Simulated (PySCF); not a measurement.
Geometries of 6 isomers of C5H10O, from PBE0-D3(BJ)/def2-SVP geometry optimisation, gas phase (PySCF). One conformer each, no zero-point energy, no frequencies.

Question: Which is lowest in electronic energy at this level?
A.
```xyz
16
angstrom
C      0.674   -1.007    0.293
C      1.332    0.317   -0.086
C      0.374    1.471    0.167
O     -0.844    1.296   -0.508
C     -1.517    0.129   -0.112
C     -0.692   -1.122   -0.377
H      0.544   -1.047    1.391
H      1.318   -1.859    0.024
H      2.266    0.474    0.477
H      1.596    0.307   -1.157
H      0.192    1.571    1.259
H      0.795    2.425   -0.185
H     -1.769    0.185    0.970
H     -2.466    0.107   -0.669
H     -1.237   -2.011   -0.021
H     -0.564   -1.235   -1.467
```
B.
```xyz
16
angstrom
C     -0.768    1.247    0.073
C     -0.403   -0.221    0.261
C     -1.579   -1.149   -0.020
C      0.771   -0.589   -0.611
C      2.149   -0.562   -0.124
O      1.455   -1.780   -0.290
H     -1.066    1.449   -0.969
H     -1.613    1.530    0.718
H      0.079    1.908    0.313
H     -0.082   -0.378    1.306
H     -1.936   -1.032   -1.057
H     -1.286   -2.200    0.122
H     -2.426   -0.935    0.651
H      0.606   -0.441   -1.691
H      2.976   -0.384   -0.823
H      2.343   -0.263    0.915
```
C.
```xyz
16
angstrom
C      2.461   -0.358    0.282
C      1.609    0.317    1.064
O      0.312    0.592    0.869
C     -0.334    0.123   -0.309
C     -1.536    1.018   -0.521
C     -0.709   -1.342   -0.164
H      2.182   -0.816   -0.668
H      3.497   -0.460    0.607
H      1.942    0.747    2.015
H      0.362    0.247   -1.160
H     -2.225    0.939    0.334
H     -1.225    2.068   -0.615
H     -2.078    0.729   -1.433
H     -1.190   -1.709   -1.082
H      0.174   -1.965    0.036
H     -1.415   -1.468    0.672
```
D.
```xyz
16
angstrom
C     -0.751   -1.474   -0.503
C     -0.195   -0.153   -0.029
C      1.176   -0.242    0.600
O      2.144   -0.749   -0.278
C     -0.491    1.086   -0.836
C     -1.136    0.885    0.505
H     -0.038   -1.966   -1.181
H     -1.704   -1.343   -1.036
H     -0.927   -2.152    0.348
H      1.148   -0.928    1.462
H      1.460    0.756    0.994
H      2.116   -0.208   -1.075
H     -1.113    0.982   -1.730
H      0.283    1.856   -0.920
H     -0.799    1.512    1.336
H     -2.201    0.639    0.535
```
E.
```xyz
16
angstrom
C      1.635   -1.203    0.533
C      1.068   -0.078    0.978
C      0.514    1.014    0.113
C      0.884    2.398    0.632
C     -1.009    0.847    0.013
O     -1.385   -0.372   -0.551
H      1.792   -1.375   -0.537
H      1.982   -1.980    1.219
H      0.935    0.057    2.061
H      0.912    0.884   -0.909
H      1.975    2.523    0.694
H      0.488    3.187   -0.026
H      0.471    2.565    1.641
H     -1.451    0.997    1.022
H     -1.417    1.643   -0.633
H     -0.900   -1.062   -0.079
```
F.
```xyz
16
angstrom
C      1.102    0.379   -2.000
C      1.680   -0.172   -0.736
C      1.096   -1.033    0.112
C     -0.295   -1.582    0.007
C     -1.290   -0.733    0.802
O     -1.335    0.590    0.353
H      1.634   -0.018   -2.881
H      0.032    0.159   -2.107
H      1.220    1.474   -2.037
H      2.702    0.150   -0.500
H      1.667   -1.332    0.999
H     -0.626   -1.617   -1.042
H     -0.320   -2.616    0.389
H     -2.305   -1.147    0.688
H     -1.040   -0.790    1.882
H     -0.429    0.924    0.382
```

Answer: A. That is `C1CCOCC1`, 17.0 kcal/mol below the next.

```tsv
SMILES	atoms numbered as above	E (Eh)	relative (kcal/mol)	relative (kJ/mol)	dipole (D)
C1CCOCC1	[CH2:1]1[CH2:2][CH2:3][O:4][CH2:5][CH2:6]1	-271.26682	0.0	0.0	1.38
C/C=C\CCO	[CH3:1]/[CH:2]=[CH:3]\[CH2:4][CH2:5][OH:6]	-271.23967	17.0	71.3	1.48
CC1(CO)CC1	[CH3:1][C:2]1([CH2:3][OH:4])[CH2:5][CH2:6]1	-271.23861	17.7	74.0	1.51
C=COC(C)C	[CH2:1]=[CH:2][O:3][CH:4]([CH3:5])[CH3:6]	-271.23747	18.4	77.0	1.02
C=C[C@H](C)CO	[CH2:1]=[CH:2][C@H:3]([CH3:4])[CH2:5][OH:6]	-271.23686	18.8	78.7	1.68
CC(C)[C@H]1CO1	[CH3:1][CH:2]([CH3:3])[C@H:4]1[CH2:5][O:6]1	-271.23025	22.9	96.0	1.83
```

As drawn, the highest has a three-membered ring, which the lowest lacks.

Time and hardware: 6 timed runs behind this (PBE0-D3(BJ)/def2-SVP geometry optimisation; inputs of 16 atoms) needed 28 to 64 s of wall time each (median 49 s), on one thread of Arm Neoverse V2 or Intel Xeon Platinum 8259CL (where recorded). Some hosts were shared with other jobs, which can slow a run.
